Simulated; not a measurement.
The cluster C₅⁺. Charge 1, multiplicity 2. Geometry PBE-D4/def2-SVP; atoms count from 1.

```xyz
5

C     0.670    0.579   -1.095
C    -0.807    0.100    0.690
C     0.265    1.025    0.128
C     0.239   -0.532   -0.403
C    -0.368   -1.172    0.681
```

The charge 1 doublet is spin-contaminated (final ⟨S²⟩ up to 1.39, 0.75 for a pure state). Another isomer (doublet) lies 1.49 eV lower at PBE0-D4/def2-TZVP; other spin states weren't run for this one.

(1) Estimate the Mulliken populations from the PBE0/def2-TZVP orbitals of the program.

(2) Where does the spin sit?

(3) And the Mayer bond orders between bonded heavy atoms (over 0.3)?

Answers

(1) 
```tsv
atom	charge (e)	spin (α − β)
C1	0.20	-0.71
C2	0.20	0.40
C3	0.24	0.56
C4	0.15	0.16
C5	0.21	0.59
```
Mulliken values and Mayer orders depend strongly on the basis.

(2) Summed by element: C 1.00, of 1 unpaired in all. Largest on single atoms: C1 -0.71, C5 0.59, C3 0.56.

(3) C1–C3 1.54 (1.36 Å); C1–C4 1.24 (1.38 Å); C2–C3 0.97 (1.52 Å); C2–C4 0.67 (1.64 Å); C2–C5 1.52 (1.35 Å); C3–C4 0.61 (1.65 Å); C4–C5 1.22 (1.40 Å).
